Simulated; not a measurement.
Two isomers of C2H4ClNO: A = `NC(=O)CCl`, B = `C/N=C(/O)Cl`.

Isolated molecules relaxed with PBE0-D4/def2-TZVP; ΔE leaves out vibrations. CBS: MP2 limit from def2 TZ/QZ plus the TZ coupled-cluster correction, frozen cores. Functionals use def2-TZVPP. B3LYP here is the variant with VWN-RPA as its local correlation; programs differ in this. One conformer a species, not always the lowest.

A:

Z-matrix (Å, degrees):
```
C
Cl 1 1.781
C 1 1.519 2 116.5
H 1 1.089 2 107.8 3 121.4
H 1 1.088 2 107.8 3 -121.4
O 3 1.212 1 117.7 2 -179.6
N 3 1.343 1 117.6 2 0.4
H 7 1.005 3 118.4 1 -180.0
H 7 1.004 3 121.2 1 -0.1
```

B:

Z-matrix (Å, degrees):
```
C
N 1 1.434
H 1 1.094 2 113.5
H 1 1.093 2 109.2 3 -121.6
H 1 1.093 2 109.1 3 121.6
C 2 1.244 1 123.7 3 0.7
Cl 6 1.742 2 127.1 1 -0.0
O 6 1.335 2 123.6 1 180.0
H 8 0.968 6 105.7 2 -0.0
```

(1) Which is lower in electronic energy at CCSD(T)/CBS, and by how much? (Best estimate.)

(2) Give E(B) − E(A) in kJ/mol with CCSD(T)/def2-SVP, LDA (SPW92), B3LYP-D4, r2SCAN-D4, B2PLYP, PBE0-D4, CCSD(T)/def2-TZVPP. (Best estimate.)

(3) Does the order hold for the free energy at 298.15 K (harmonic terms from PBE0-D4)? (Estimate.)

Largest T1 diagnostic: 0.014.

## Answers

(1) The program gave: A, by 81.2 kJ/mol.

(2) The calculation gave: CCSD(T)/def2-SVP 73.9, LDA (SPW92) 75.0, B3LYP-D4 82.0, r2SCAN-D4 81.0, B2PLYP 81.9, PBE0-D4 82.5, CCSD(T)/def2-TZVPP 78.6. None reverses the order clearly.

(3) The calculation gave: Yes: G(B) − G(A) = +79.6 kJ/mol, for one conformer each.

From PBE to PBE0 (25 % exact exchange), in def2-TZVPP and without D4, E(B) − E(A) moves by +5.2 kJ/mol. In def2-TZVPP, CCSD(T) changes the Hartree–Fock value by −17.6 kJ/mol (the triples alone add −3.0 kJ/mol) and MP2 changes it by −17.4 kJ/mol.

Wall times of runs on species here (9 atoms): PBE0-D4/def2-TZVPP single point (2 runs), 4.3 to 4.4 s each; CCSD(T)/def2-SVP single point (2 runs), 6.5 to 7 s each; B3LYP-D4/def2-TZVPP single point (2 runs), 7 to 7.5 s each; PBE0-D4/def2-TZVP relaxation (2 runs), 40 to 42 s each; PBE0-D4/def2-TZVP vibrational analysis (2 runs), 3.1 to 3.4 min each; CCSD(T)/def2-TZVPP single point (2 runs), 3.2 to 3.4 min each. They ran on 2 threads of Arm Neoverse V1 or Arm Neoverse V2. The hosts were shared with other jobs. The program was a development build.
